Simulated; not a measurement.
Results of the Gaussian-basis code of the program.

A structure relaxed at PBE0-D4/def2-TZVP, charge 0, multiplicity 1:

```xyz
13

C     0.8361    1.4182   -1.0642
O     0.5480    0.1228   -0.6161
C    -0.1509    0.1076    0.6050
C    -0.5095   -1.3262    0.9005
O    -1.3350   -1.8723   -0.0990
H     1.3647    1.3301   -2.0135
H     1.4745    1.9567   -0.3506
H    -0.0811    2.0030   -1.2183
H    -1.0653    0.7144    0.5242
H     0.4690    0.5238    1.4140
H    -1.0614   -1.3794    1.8420
H     0.4142   -1.9110    1.0153
H    -0.9033   -1.6877   -0.9394
```

(1) Give its formula and SMILES.

(2) Point group (tolerance 0.08 Å, 0.16 Å for H)?

(3) Summarise the bond lengths by kind.

Results:

(1) C3H8O2, `COCCO`.

(2) C1.

(3) 3 × C–O 1.401 to 1.407 Å; 7 × C–H 1.090 to 1.101 Å; 1 × C–C 1.507 Å; 1 × H–O 0.963 Å.

Wall-clock time of a run on this molecule (13 atoms): PBE0-D4/def2-TZVP relaxation, 16 s. It ran on one NVIDIA H100 GPU, with 2 threads of AMD EPYC 7R13. The host and GPU were shared with other jobs. The program was a development build.
